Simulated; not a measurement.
α-quartz (SiO2), treated with dielectric-dependent PBE hybrid (plane waves, PAW).

Run with plane-wave cutoff 460 eV, 6×6×4 k mesh (along the axes of the cell as run), Fermi–Dirac smearing 0.01 eV, exact-exchange fraction 0.406 as found, scalar-relativistic PAW data made under PBE.

The cell has the measured lattice parameters. Conventional cell: a = 4.9134 Å, b = 4.9134 Å, c = 5.4051 Å, α = 90.00°, β = 90.00°, γ = 120.00°.

```
CELL_PARAMETERS angstrom
      2.45672    -4.25516     0.00000
      2.45672     4.25516     0.00000
      0.00000     0.00000     5.40512
ATOMIC_POSITIONS crystal
  Si 0.00000 0.47000 0.33333
  Si 0.53000 0.53000 0.00000
  Si 0.47000 0.00000 0.66667
  O  0.26780 0.41460 0.21457
  O  0.58540 0.85320 0.88124
  O  0.73220 0.14680 0.45210
  O  0.85320 0.58540 0.11876
  O  0.41460 0.26780 0.78543
  O  0.14680 0.73220 0.54790
```

Q: List the 31 lowest band energies at Γ above −25 eV (eV, relative to the valence band maximum), grouping those that round alike.

A: At Γ: -21.99, -20.33 (×2), -19.64, -19.61 (×2), -8.88 (×2), -5.83, -5.70, -5.61 (×2), -3.27 (×2), -3.03, -2.71, -1.58 (×2), -1.56, -1.10 (×2), -0.77, -0.34 (×2), 10.27, 13.77 (×2), 14.34 (×2), 15.74, 16.56.

Note: the run warned that its exchange threshold was loose for the stress; cell and atoms aren't relaxed at this level (largest force component 0.13 eV/Å, pressure -1.0 GPa).

The program is a quantum-chemistry and plane-wave code.
